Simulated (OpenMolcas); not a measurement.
# C2H6 (ethane) at 6 levels

We compute a comparison of 6 runs (HF/STO-3G, HF/def2-SVPD, BLYP/def2-SVPD, PBE0/def2-SVPD, SVWN5/def2-SVPD, MP2/def2-SVPD) of C2H6 (ethane). 

The calculation is run with OpenMolcas 26.06.

1 further run of the same task is left out (set aside as unsound or not needed).

## (1) Starting point

C2H6: 8 atoms, total charge 0, spin state singlet. As SMILES, `CC`. Geometry: relaxed at PBE0-D4/def2-TZVP.

Bond lengths: C1–C2 1.519 Å, C1–H3 1.093 Å, C1–H4 1.093 Å, C1–H5 1.093 Å, C2–H6 1.093 Å, C2–H7 1.093 Å, C2–H8 1.093 Å. Some angles: C1–C2–H6 111.4°, C1–C2–H7 111.4°, C1–C2–H8 111.4°, C2–C1–H3 111.4°, C2–C1–H4 111.4°, C2–C1–H5 111.4°, H6–C2–H7 107.5°, H6–C2–H8 107.5°, H7–C2–H8 107.5°, H3–C1–H4 107.5°.

## (2) Energy and forces at HF/STO-3G (run 1)

Contents of input.xyz:

```xyz
8

C     -0.326800     0.132200    -0.672500
C      0.326800    -0.132200     0.672500
H      0.070500    -0.529600    -1.445900
H     -1.407100    -0.025700    -0.629000
H     -0.158600     1.160200    -1.002400
H     -0.070400     0.529600     1.445900
H      1.407100     0.025600     0.628900
H      0.158500    -1.160100     1.002500
```

Contents of job.input:

```
&GATEWAY
  BASLIB=$CurrDir
  COORD=input.xyz
  BASIS=STO-3G
  GROUP=NoSym

&SEWARD

&SCF
  THRESHOLDS=1e-10 1e-07 1e-07 1e-05
  PRORBITALS=1 2

&ALASKA
```

The basis set STO-3G is read from a file made from the Basis Set Exchange's data (not shown).

On the command line:

```
$ export MOLCAS_MEM=1860
$ pymolcas job.input > job.log
```

Output:

```text
--- Start Module: gateway ---
[...]
--- Stop Module: gateway /rc=_RC_ALL_IS_WELL_ ---
[...]
      Basis functions           16
[...]
--- Start Module: scf ---
[...]
       Convergence after   8 Iterations
[...]
::    Total SCF energy                                -78.3056170289
[...]
      Total spin, S                                     0.0000000000
[...]
      Total electronic charge=   18.000000
      Total            charge=   -0.000000
[...]
      Dipole Moment (debye):
      Origin of the operator (angstrom)=   -0.0000   -0.0000   -0.0000
                   X= -2.6444E-06               Y= -8.9853E-06               Z=  1.5366E-05           Total=  1.7996E-05
      Quadrupole Moment (debye*angstrom):
[...]
 *              Molecular gradients               *
 **************************************************
  Irreducible representation: a
 ------------------------------------------------------------------------------------------
                              X                       Y                       Z
 ------------------------------------------------------------------------------------------
  C1                1.01965901582313E-02   -4.13273315037987E-03    2.11182431690293E-02
  C2               -1.01955510011389E-02    4.11900304579060E-03   -2.10961988399614E-02
  H3                1.01882587736479E-03   -2.66855987086601E-03   -5.06887830178249E-03
  H4               -5.59929677585025E-03   -3.92128666164726E-04   -1.41063766734659E-03
  H5               -1.55755883756714E-05    4.91703132081156E-03   -3.06516111076371E-03
  H6               -1.01064861542599E-03    2.63620081793525E-03    5.05491027071381E-03
  H7                5.59167391179693E-03    3.91488354352265E-04    1.40139613294293E-03
  H8                1.39820333955321E-05   -4.87030185148285E-03    3.06632634717086E-03
[...]
```

Wall time 1.7 s (1 thread of Arm Neoverse V2, shared host); peak memory 0.37 GiB.

## (3) Energy and gradient at HF/def2-SVPD (run 2)

Contents of mol.input:

```
&GATEWAY
 BasLib
 $CurrDir
 Coord
 8
 angstrom
 C       -0.326800       0.132200      -0.672500
 C        0.326800      -0.132200       0.672500
 H        0.070500      -0.529600      -1.445900
 H       -1.407100      -0.025700      -0.629000
 H       -0.158600       1.160200      -1.002400
 H       -0.070400       0.529600       1.445900
 H        1.407100       0.025600       0.628900
 H        0.158500      -1.160100       1.002500
 Basis
 def2-SVPD
 Group
 NoSym

&SEWARD

&SCF
 Thresholds
 1e-10 1e-07 1e-07 1e-05
 PrOrbitals
 1 2

&ALASKA
```

The basis set def2-SVPD is read from a file made from the Basis Set Exchange's data (not shown).

On the command line:

```
$ export MOLCAS_MEM=1860
$ pymolcas mol.input > mol.log
```

Output:

```text
--- Start Module: gateway ---
[...]
--- Stop Module: gateway /rc=_RC_ALL_IS_WELL_ ---
[...]
      Basis functions           88
[...]
--- Start Module: scf ---
[...]
       Convergence after  10 Iterations
[...]
::    Total SCF energy                                -79.1769778495
[...]
      Total spin, S                                     0.0000000000
[...]
      Total electronic charge=   18.000000
      Total            charge=   -0.000000
[...]
      Dipole Moment (debye):
      Origin of the operator (angstrom)=   -0.0000   -0.0000   -0.0000
                   X= -1.7986E-05               Y= -2.9328E-05               Z=  6.0277E-05           Total=  6.9404E-05
      Quadrupole Moment (debye*angstrom):
[...]
 *              Molecular gradients               *
 **************************************************
  Irreducible representation: a
 ------------------------------------------------------------------------------------------
                              X                       Y                       Z
 ------------------------------------------------------------------------------------------
  C1                1.83758410995072E-03   -7.49908699956725E-04    3.88376530355794E-03
  C2               -1.83740993736170E-03    7.39103378455175E-04   -3.86615164679505E-03
  H3                2.42594380773786E-04   -4.63358048776286E-04   -6.61187428710797E-04
  H4               -8.08142290503078E-04   -9.03811540233779E-05   -8.20745610900300E-05
  H5                7.32415005721965E-05    7.50461796239055E-04   -3.32736565990199E-04
  H6               -2.35581706674148E-04    4.37748459567011E-04    6.49691099878780E-04
  H7                8.01535069976378E-04    8.97362428686765E-05    7.54254985885355E-05
  H8               -7.38211267202749E-05   -7.13401974380634E-04    3.33268300604539E-04
[...]
```

Wall time 6.3 s (1 thread of Arm Neoverse V2, shared host); peak memory 0.48 GiB.

Runs 3 to 5 aren't shown in full; the table further down has their settings and results.

## (4) A single-point energy at MP2/def2-SVPD (run 6)

Contents of run.input:

```
* C2H6 MP2
>>> EXPORT MOLCAS_PRINT=2
&GATEWAY
BasLib = $CurrDir
Coord
8
bohr
C     -0.61756250     0.24982179    -1.27084082
C      0.61756250    -0.24982179     1.27084082
H      0.13322569    -1.00079896    -2.73235500
H     -2.65903363    -0.04856596    -1.18863773
H     -0.29971056     2.19246025    -1.89426147
H     -0.13303672     1.00079896     2.73235500
H      2.65903363     0.04837699     1.18844876
H      0.29952159    -2.19227128     1.89445044
Basis = def2-SVPD
Group = NoSym
&SEWARD
&SCF
Thresholds = 1e-10 1e-07 1e-07 1e-05
PrOrbitals = 1 2
&MBPT2
Frozen = 2
```

The basis set def2-SVPD is read from a file made from the Basis Set Exchange's data (not shown).

On the command line:

```
$ export MOLCAS_MEM=1860
$ pymolcas run.input > run.log
```

Output:

```text
--- Start Module: gateway ---
[...]
--- Stop Module: gateway /rc=_RC_ALL_IS_WELL_ ---
[...]
      Basis functions           88
[...]
--- Start Module: scf ---
[...]
       Convergence after  10 Iterations
[...]
::    Total SCF energy                                -79.1769778495
[...]
      Total spin, S                                     0.0000000000
[...]
      Total electronic charge=   18.000000
      Total            charge=   -0.000000
[...]
      Dipole Moment (debye):
      Origin of the operator (angstrom)=   -0.0000   -0.0000    0.0000
                   X= -1.7986E-05               Y= -2.9328E-05               Z=  6.0276E-05           Total=  6.9403E-05
      Quadrupole Moment (debye*angstrom):
[...]
--- Stop Module: scf /rc=_RC_ALL_IS_WELL_ ---
[...]
--- Start Module: mbpt2 ---
[...]
WARNING!
Default frozen orbitals as non valence orbitals is overwritten by user input.
Default values:   2
[...]
       Reference weight ( Cref**2 )         =        0.90488
::    Total MBPT2 energy                              -79.4919557518
[...]
      Total MBPT2 calculations                           0.20      0.22
--- Stop Module: mbpt2 /rc=_RC_ALL_IS_WELL_ ---
[...]
```

Run time: 5.1 s. Hardware: 1 thread of Arm Neoverse V2, shared host; peak memory 0.48 GiB.

## (5) All runs side by side

```csv
run,level,integration grid,task,energy (Eh),dipole moment (D) of the reference,HOMO energy (eV),LUMO energy (eV),wall time
1,HF/STO-3G,–,gradient,-78.305617,0.00,-12.39,17.50,1.7 s
2,HF/def2-SVPD,–,gradient,-79.176978,0.00,-13.23,2.82,6.3 s
3,BLYP/def2-SVPD,UltraFine,gradient,-79.709736,0.00,-8.07,0.20,27 s
4,PBE0/def2-SVPD,UltraFine,gradient,-79.667855,0.00,-9.58,0.92,27 s
5,SVWN5/def2-SVPD,UltraFine,gradient,-78.984675,0.00,-8.10,0.23,18 s
6,MP2/def2-SVPD,–,energy,-79.491956,0.00,-13.23,2.82,5.1 s
```

## (6) What came out

| quantity | value |
| --- | --- |
| run 6: total energy | -79.49196 Eh |
| run 6: dipole moment (mean-field density) | 0.00 D |
| run 6: HOMO energy (Hartree–Fock orbitals) | -13.23 eV |
| run 6: LUMO energy (Hartree–Fock orbitals) | 2.82 eV |
| run 6: HOMO–LUMO gap (Hartree–Fock orbitals) | 16.06 eV |
| run 6: correlation energy (2 core orbitals frozen) | -315.0 mEh |

In words: Over runs 1, 2, 3, 4, 5 the HOMO–LUMO gap runs from 8.28 eV (BLYP/def2-SVPD) to 29.88 eV (HF/STO-3G). The two ends differ in method and basis. Totals of different functionals can't be ranked against each other. In run 1 the basis is minimal, so the values are rough. All runs together took 85 s, the longest 27 s.
